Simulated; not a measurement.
For Si (I4₁/amd, No. 141, 2 atoms in the cell; start mp-92; high-pressure phase), PBE (PAW) gives:

- equilibrium lattice constant a = 4.815 Å
- c axis length = 2.649 Å

### Question
What does r²SCAN-D4 (plane waves, PAW) give for the same quantities?

### Answer

- lattice constant a: 4.775 Å (shrinks by 0.8 %)
- lattice parameter c: 2.643 Å (decreases by 0.2 %)

Changes are worked out from the printed values.

Unless a cell is named, each level is at its own relaxed cell (PBE 15.35, r²SCAN-D4 15.07 Å³/atom).

Caveats: the relaxation could not lower the start's symmetry, so the cell can be a saddle point above a distorted one (PBE, r²SCAN-D4). The program's density-functional and Hartree–Fock values are scalar-relativistic unless marked +SOC, with PAW data made under PBE.

A start named mp-… is a Materials Project structure, which need not be a measured phase.

The program is a first-principles code.
